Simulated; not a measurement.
System: 1T (CdI2-type) PtSe₂. Method: HSE06-D3(BJ) (PAW).

Rigid layers of the crystal as relaxed at this level are moved apart:

| run | k mesh | layer repeat (Å) | energy against free layers (meV/Å²) | gap on the mesh (eV) |
|---|---|---|---|---|
| 1 | 12×12×8 | 4.88 | -53.51 | 0.000 |
| 2 | 12×12×8 | 5.08 | -51.26 | 0.000 |
| 3 | 12×12×6 | 5.48 | -44.35 | 0.552 |
| 4 | 12×12×6 | 6.08 | -32.50 | 1.145 |
| 5 | 12×12×4 | 8.08 | -7.99 | 1.928 |

The lowest energy of these points lies at a layer repeat of 4.88 Å, the short end of the scan. The stress there still pulls the layers together, so the minimum of the curve lies at a shorter repeat.

Spin–orbit coupling is not included.

Note: exact exchange on metals is sensitive to the k mesh and can open a false gap.
